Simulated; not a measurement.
bcc V

Calculation: PBE (PAW).

Run with plane-wave cutoff 500 eV, 18×8×1 k mesh (along the axes of the cell as run), Fermi–Dirac smearing 0.1 eV, scalar-relativistic PAW data made under PBE.

Cell: relaxed at this level.

- surface energy of the (210) face: 2.53 J/m²
- work function of the (210) face: 4.08 eV

The slab of 20 atoms is relaxed and unreconstructed.

Computing time: very roughly 2.5 core-hours.

The program is an electronic-structure code.
